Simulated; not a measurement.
Program: an electronic-structure code.

Input file:

```yaml
crystal:
  periodic: [false, false, false]
  atoms:
    - { symbol: C, position_ang: [-0.469265, 1.088618, -0.427693] }
    - { symbol: S, position_ang: [-0.948069, -0.326045, 0.641956] }
    - { symbol: C, position_ang: [0.436886, -1.379168, 0.645121] }
    - { symbol: S, position_ang: [1.865658, -1.150362, -0.168197] }
    - { symbol: H, position_ang: [-0.397366, 0.692131, -1.570598] }
    - { symbol: H, position_ang: [-1.197827, 1.919408, -0.272201] }
    - { symbol: H, position_ang: [0.519911, 1.525798, -0.249613] }
    - { symbol: H, position_ang: [-0.319265, 1.188618, -0.427693] }
basis:
  gaussian: { orbitals: def2-SVP }
hamiltonian:
  xc: pbe
  dispersion: d4
md:
  timestep: 0.25
  n_steps: 25
  ensemble: nve
  temperature: 200.0
  initial_velocities: maxwell_boltzmann
  seed: 408394
```

Launched with:

```bash
$ dft run input.yaml --threads 1 --pin off --max-ram 2048MiB --backend cpu --events-out ev --progress --plain --runs-dir out
```

Is this a sound run?

The last atom was typed 0.18 Å from the first. The program accepted the input, but its numbers aren't properties of this system. The run went to its last step.

```
md step     0: t =     0.00 fs  T =   200.0 K  F+E_penalty+E_count = -23552.63134775 eV  E_kin = 0.155112 eV  conserved = -23552.47623575 eV  (34 SCF iters)
md step     1: t =     0.25 fs  T = 399750.7 K  F+E_penalty+E_count = -23771.01426747 eV  E_kin = 310.030632 eV  conserved = -23460.98363573 eV  (42 SCF iters)
[... lines left out ...]
Total energy: -23776.30991644 eV, -873.7632732676 hartree
Atom 0 at    -1.435769     0.460228    -0.490602 Å, force     2.082301     9.452595    -8.403006 eV/Å
Atom 1 at    -0.955157    -0.360140     0.666453 Å, force     1.925371    -7.787004    10.067053 eV/Å
Atom 2 at     0.460373    -1.380857     0.637786 Å, force    -1.349089     0.021425    -1.206984 eV/Å
Atom 3 at     1.842523    -1.136135    -0.165703 Å, force    -1.046805     1.575297     0.908361 eV/Å
Atom 4 at    -0.597267     0.603942    -1.279744 Å, force    -1.166401    -1.176987    -0.532799 eV/Å
Atom 5 at    -1.172140     1.728513    -0.346021 Å, force    -1.733123    -2.514460     0.501284 eV/Å
Atom 6 at     0.903361     0.931385     0.330067 Å, force     1.287977     0.429337    -1.333873 eV/Å
Atom 7 at    11.669442    10.201841    -1.245841 Å, force    -0.000231    -0.000202    -0.000037 eV/Å
Dipole moment:    -0.620519    -0.525467    -0.116200 e Å
```

Timing: the PBE-D4/def2-SVP dynamics run behind this (8 atoms in its input) needed 64 s (wall time) on one thread of Arm Neoverse V2, with a peak memory of 0.14 GiB. The host was shared, so the time is rough. The program was a development build.
